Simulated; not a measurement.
A nudged elastic band was laid between two geometries of CH6Si + H4Si (13 atoms, charge 0, multiplicity 1).

The calculation used RKS PBE0-D4/6-31G* in the program.

```
movable images  : 7
climbing image  : yes
spring          : 5.0 eV/Å²
optimiser       : quadratic models (default)
start path      : through a guess of the saddle point
force threshold : 0.03 eV/Å
iteration limit : 60
end points      : relaxed
```

Image 0:

```xyz
13
Properties=species:S:1:pos:R:3
Si 0.495 -0.137 0.184
C 0.882 -0.151 2.025
H -0.022 -0.355 2.609
H 1.623 -0.921 2.263
H 1.283 0.816 2.346
H 1.722 0.146 -0.615
H -0.514 0.914 -0.138
H -0.052 -1.452 -0.257
Si -3.487 0.673 1.144
H -3.380 -0.291 0.017
H -4.858 0.610 1.724
H -3.218 2.052 0.655
H -2.497 0.317 2.198
```

Image 8:

```xyz
13
Properties=species:S:1:pos:R:3
Si -0.736 0.149 -0.625
C 0.429 -0.257 3.090
H 0.716 -0.543 4.105
H 0.972 -0.874 2.370
H 0.673 0.795 2.925
H 0.362 0.942 -0.005
H -0.746 0.423 -2.091
H -0.454 -1.300 -0.418
Si -2.801 0.726 0.306
H -3.903 -0.009 -0.380
H -2.844 0.386 1.757
H -3.048 2.189 0.158
H -0.646 -0.405 2.962
```

Question: What changes between the two ends?

Answer: Bonds broken: Si1–C2, Si9–H13. Bonds formed: Si1–Si9, C2–H13. CH6Si + H4Si becomes CH4 + H6Si2.

Question: What energy profile does the band end with?

Answer: The run converged. The highest image is number 4 of 0 to 8, 3.42 eV above the first end and 3.67 eV above the last; the last end lies 0.25 eV below the first. Neighbouring images differ by up to 2.8 eV, so the band resolves the path poorly. A vibrational analysis at the climbing image gives one clearly imaginary mode, 1482i cm⁻¹: a first-order saddle point. The orbitals stay closed-shell, which can raise the energy where a bond breaks towards radicals; this wasn't checked here.

| image | path coordinate (Å) | energy (eV) | Si1–C2 (Å) | Si9–H13 (Å) | Si1–Si9 (Å) |
| --- | --- | --- | --- | --- | --- |
| 0 | 0.00 | 0.00 | 1.88 | 1.49 | 4.18 |
| 1 | 1.07 | 0.00 | 1.88 | 1.49 | 4.07 |
| 2 | 2.14 | 0.07 | 1.88 | 1.48 | 3.79 |
| 3 | 3.20 | 0.63 | 1.91 | 1.49 | 3.21 |
| 4 | 4.27 | 3.42 | 2.18 | 2.05 | 2.70 |
| 5 | 5.55 | 0.78 | 2.93 | 2.44 | 2.40 |
| 6 | 6.83 | -0.15 | 3.60 | 2.79 | 2.34 |
| 7 | 8.11 | -0.24 | 4.04 | 3.40 | 2.34 |
| 8 | 9.39 | -0.25 | 3.91 | 3.60 | 2.34 |

Question: What is the geometry of the highest image?

Answer: 
```xyz
13
Properties=species:S:1:pos:R:3:forces:R:3
Si -0.217 -0.046 0.150 0.00 0.01 0.00
C 0.301 0.114 2.260 0.00 0.00 -0.01
H -0.296 0.234 3.176 0.00 0.00 0.00
H 0.825 -0.845 2.307 0.00 0.00 0.00
H 0.997 0.952 2.178 0.00 0.00 0.00
H 1.287 -0.169 -0.009 0.00 0.00 0.00
H -0.514 1.135 -0.712 0.00 0.00 0.00
H -0.713 -1.391 -0.238 0.00 0.00 0.00
Si -2.776 0.427 0.879 0.00 -0.01 0.00
H -3.332 0.098 -0.474 0.00 0.00 0.00
H -3.583 -0.369 1.865 0.00 0.00 0.00
H -3.122 1.866 1.127 0.00 0.00 0.00
H -0.883 0.215 1.646 0.00 0.00 0.00
```

Run time: 11 min on 1 thread of Arm Neoverse V2, with other jobs on the host, peak memory 0.14 GiB.
